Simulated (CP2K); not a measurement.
**SiNH5 (SMILES [SiH3]N) at AM1**

Aim: the vertical singlet–triplet gap of SiNH5 at AM1, from 2 runs. 

The calculation is run with CP2K 2026.2.

3 further runs of the same task are left out: 3 set aside as unsound or not needed.

### Step 1. The molecule

SiNH5 has 7 atoms, charge 0, and is taken as a singlet. As SMILES, `[SiH3]N`. Geometry: relaxed at PBE0-D4/def2-TZVP.

Bond lengths: Si1–N2 1.720 Å, Si1–H3 1.486 Å, Si1–H4 1.486 Å, Si1–H5 1.494 Å, N2–H6 1.007 Å, N2–H7 1.007 Å. Angles: Si1–N2–H6 119.6°, Si1–N2–H7 119.6°, N2–Si1–H3 107.9°, N2–Si1–H4 107.9°, N2–Si1–H5 116.0°, H6–N2–H7 110.7°, H3–Si1–H4 110.5°, H3–Si1–H5 107.3°, H4–Si1–H5 107.3°.

### Step 2. A single-point energy at AM1

The input, molecule.xyz:

```xyz
7

Si    -0.413010    -0.292700    -0.422350
N      0.611760     0.348670     0.801280
H     -0.018320    -1.706330    -0.653330
H     -1.813170    -0.217090     0.068940
H     -0.367930     0.402730    -1.743970
H      0.391580     1.238230     1.219480
H      1.609100     0.226510     0.729930
```

The input, job.inp:

```
&GLOBAL
  PROJECT job
  RUN_TYPE ENERGY
  PRINT_LEVEL MEDIUM
&END GLOBAL

&FORCE_EVAL
  METHOD Quickstep
  &DFT
    &QS
      METHOD AM1
      EPS_DEFAULT 1.0E-10
      &SE
        &COULOMB
          CUTOFF [angstrom] 50
          RC_RANGE [angstrom] 0
        &END COULOMB
        &EXCHANGE
          CUTOFF [angstrom] 50
          RC_RANGE [angstrom] 0
        &END EXCHANGE
      &END SE
    &END QS
    &POISSON
      PERIODIC NONE
      POISSON_SOLVER ANALYTIC
    &END POISSON
    &SCF
      SCF_GUESS ATOMIC
      EPS_SCF 1.0E-07
      MAX_SCF 50
      &OT
        MINIMIZER DIIS
        PRECONDITIONER FULL_SINGLE_INVERSE
      &END OT
      &OUTER_SCF
        EPS_SCF 1.0E-07
        MAX_SCF 10
      &END OUTER_SCF
    &END SCF
    &PRINT
      &MOMENTS
        PERIODIC F
        REFERENCE COM
        MAX_MOMENT 1
      &END MOMENTS
      &MO_CUBES
        NLUMO 3
        NHOMO -1
        WRITE_CUBE F
      &END MO_CUBES
      &HIRSHFELD OFF
      &END HIRSHFELD
    &END PRINT
  &END DFT
  &SUBSYS
    &CELL
      ABC 19.4 18.9 19
      PERIODIC NONE
    &END CELL
    &TOPOLOGY
      COORD_FILE_NAME molecule.xyz
      COORD_FILE_FORMAT XYZ
      &CENTER_COORDINATES
      &END CENTER_COORDINATES
    &END TOPOLOGY
  &END SUBSYS
&END FORCE_EVAL
```

Run with:

```console
$ OMP_NUM_THREADS=1 cp2k.psmp job.inp > job.out
```

The log of the run:

```text
CP2K| version string:                                       CP2K version 2026.2
[...]
 GLOBAL| Method name                                                        CP2K
[...]
 GLOBAL| Run type                                                         ENERGY
[...]
                             - Atoms:                                          7
[...]
                             - Spherical basis functions:                     13
[...]
 Number of electrons:                                                         14
[...]
     1 OT DIIS     0.80E-01    0.0     0.43043230       -10.7998961330 -1.08E+01
[...]
     7 OT DIIS     0.80E-01    0.0     0.00000005       -13.2279585088 -9.36E-13
  *** SCF run converged in     7 steps ***
  Core-core repulsion energy [eV]:                            508.34016039022373
  Core Hamiltonian energy [eV]:                              -553.43715741384199
  Two-electron integral energy [eV]:                         -629.70811919526864
  Electronic energy [eV]:                                    -868.29121701147631
  Total energy [eV]:                                         -359.95105662125263
  Atomic reference energy [eV]:                               359.28878017728579
  Heat of formation [kcal/mol]:                               -15.27245882407139
[...]
 SE_DIPOLE| Moment [Debye]         -0.61093229      -0.83202544       0.20086353
 SE_DIPOLE| Derivative [a.u.]       0.00000000       0.00000000       0.00000000
 *** WARNING in qs_scf_post_se.F:140 :: Printing of MO cube files not ***
 *** implemented for Semi-Empirical method.                           ***
 ENERGY| Total FORCE_EVAL ( QS ) energy [hartree]            -13.227958508788822
[...]
```

Wall time 1.8 s (1 thread of Intel Xeon at 2.70GHz, shared host); peak memory 0.19 GiB.

### Step 3. The triplet

molecule.xyz is that of step 2.

The input, gas.inp:

```
&GLOBAL
  PROJECT gas
  RUN_TYPE ENERGY
  PRINT_LEVEL MEDIUM
&END GLOBAL

&FORCE_EVAL
  METHOD QUICKSTEP
  &DFT
    CHARGE 0
    MULTIPLICITY 3
    SPIN_POLARIZED T
    ! Quickstep
    &QS
      METHOD AM1
      EPS_DEFAULT 1.0E-10
      &SE
        &COULOMB
          CUTOFF [angstrom] 50
          RC_RANGE [angstrom] 0
        &END COULOMB
        &EXCHANGE
          CUTOFF [angstrom] 50
          RC_RANGE [angstrom] 0
        &END EXCHANGE
      &END SE
    &END QS
    ! isolated system
    &POISSON
      PERIODIC NONE
      POISSON_SOLVER ANALYTIC
    &END POISSON
    &SCF
      SCF_GUESS ATOMIC
      EPS_SCF 1.0E-07
      MAX_SCF 50
      &OT ON
        MINIMIZER DIIS
        PRECONDITIONER FULL_SINGLE_INVERSE
      &END OT
      &OUTER_SCF
        EPS_SCF 1.0E-07
        MAX_SCF 10
      &END OUTER_SCF
    &END SCF
    &PRINT
      &MOMENTS
        PERIODIC F
        REFERENCE COM
        MAX_MOMENT 1
      &END MOMENTS
      &MO_CUBES
        NLUMO 3
        NHOMO -1
        WRITE_CUBE F
      &END MO_CUBES
      &HIRSHFELD OFF
      &END HIRSHFELD
    &END PRINT
  &END DFT
  &SUBSYS
    &CELL
      ABC [angstrom] 19.4 18.9 19
      PERIODIC NONE
    &END CELL
    &TOPOLOGY
      COORD_FILE_NAME molecule.xyz
      COORD_FILE_FORMAT XYZ
      &CENTER_COORDINATES
      &END CENTER_COORDINATES
    &END TOPOLOGY
  &END SUBSYS
&END FORCE_EVAL
```

Run with:

```console
$ OMP_NUM_THREADS=1 cp2k.psmp -i gas.inp -o gas.out
```

The log of the run:

```text
CP2K| version string:                                       CP2K version 2026.2
[...]
 GLOBAL| Method name                                                        CP2K
[...]
 GLOBAL| Run type                                                         ENERGY
[...]
                             - Atoms:                                          7
[...]
                             - Spherical basis functions:                     13
[...]
 Number of electrons:                                                          8
[...]
     1 OT DIIS     0.80E-01    0.0     0.23550970       -10.6301971856 -1.06E+01
[...]
    24 OT DIIS     0.80E-01    0.0     0.00000010       -13.0665513156 -1.62E-13
  *** SCF run converged in    24 steps ***
  Core-core repulsion energy [eV]:                            508.34016039022373
  Core Hamiltonian energy [eV]:                              -550.54365116951521
  Two-electron integral energy [eV]:                         -626.71090550215865
  Electronic energy [eV]:                                    -863.89910392059448
  Total energy [eV]:                                         -355.55894353037075
  Atomic reference energy [eV]:                               359.28878017728579
  Heat of formation [kcal/mol]:                                86.01208321607481
[...]
 SE_DIPOLE| Moment [Debye]         -1.50228942      -1.28899187      -0.26137987
 SE_DIPOLE| Derivative [a.u.]       0.00000000       0.00000000       0.00000000
 *** WARNING in qs_scf_post_se.F:140 :: Printing of MO cube files not ***
 *** implemented for Semi-Empirical method.                           ***
 ENERGY| Total FORCE_EVAL ( QS ) energy [hartree]            -13.066551315606928
[...]
```

Run time: 3.6 s. Hardware: 1 thread of Intel Xeon at 2.70GHz, shared host; peak memory 0.19 GiB.

### Step 4. Outcome

At AM1:

| quantity | value |
| --- | --- |
| singlet: total energy | -13.22796 Eh |
| singlet: dipole moment | 1.05 D |
| singlet: heat of formation | -15.3 kcal/mol |
| triplet: total energy | -13.06655 Eh |
| triplet: dipole moment | 2.00 D |
| triplet: heat of formation | 86.0 kcal/mol |
| vertical energy of the triplet above the singlet | 4.392 eV |

In words: At this shape the triplet lies 4.39 eV (424 kJ/mol) above the singlet.
